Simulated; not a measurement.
# Zinc-blende HgSe

Calculation: PBE (PAW).

Numerical settings: plane-wave cutoff 500 eV, 8×10×1 k mesh (along the axes of the cell as run), Fermi–Dirac smearing 0.05 eV, scalar-relativistic PAW data made under PBE.

Cell: relaxed at this level.

* **surface energy of the (110) face**: 0.13 J/m²
* **work function of the (110) face**: 5.22 eV

The slab of 16 atoms is relaxed and unreconstructed.

Spin–orbit coupling is not included; it can shift volumes and moduli of such heavy elements.

The computed numbers hold no vibrational or temperature effects.
